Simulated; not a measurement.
Cl, quartet (a state made from the parent by changing its charge; the spin is typed, not shown lowest); HF/def2-TZVP.

Here is a job for the program.
Input:
```yaml
crystal:
  periodic: [false, false, false]
  atoms:
    - {symbol: Cl, position_ang: [0.00000000, 0.00000000, 0.00000000]}
basis:
  gaussian:
    orbitals: def2-TZVP
hamiltonian:
  xc: hf
magnetization: {spin_polarized: true, initial_magnetization: 3}
```

What does the program print? Leave out banner, timings and long lists.


```
Functional definition: HF
322 factors; their error is unknown
mean field evaluation 1: about -12486.2437 eV, gradient 1.1e1 eV
mean field evaluation 2: about -12487.0299 eV, gradient 3.6e0 eV
mean field evaluation 4: about -12487.1041 eV, gradient 4.2e-1 eV
mean field evaluation 8: about -12487.2786 eV, gradient 3.0e-4 eV
mean field evaluation 16: about -12487.3317 eV, gradient 8.3e-1 eV
mean field evaluation 32: about -12487.8080 eV, gradient 6.2e0 eV
mean field evaluation 64: about -12487.9941 eV, gradient 2.0e0 eV
mean field evaluation 96: about -12488.0335 eV, gradient 1.1e-1 eV
mean field evaluation 128: about -12487.2016 eV, gradient 3.6e0 eV
mean field evaluation 160: about -12486.7497 eV, gradient 6.8e-2 eV
mean field evaluation 192: about -12487.0685 eV, gradient 5.9e-1 eV
mean field -12488.03363630 eV, -458.9267714408 hartree, gradient 1.3e-5 eV, S^2 3.768027; 7 other end points of the search recorded, 0 dependent functions left out
reference -12488.03363630 eV, -458.9267714408 hartree; 10, 7 occupied and 27, 30 virtual orbitals, 322 factors
Total energy: -12488.03363630 eV, -458.9267714408 hartree
```
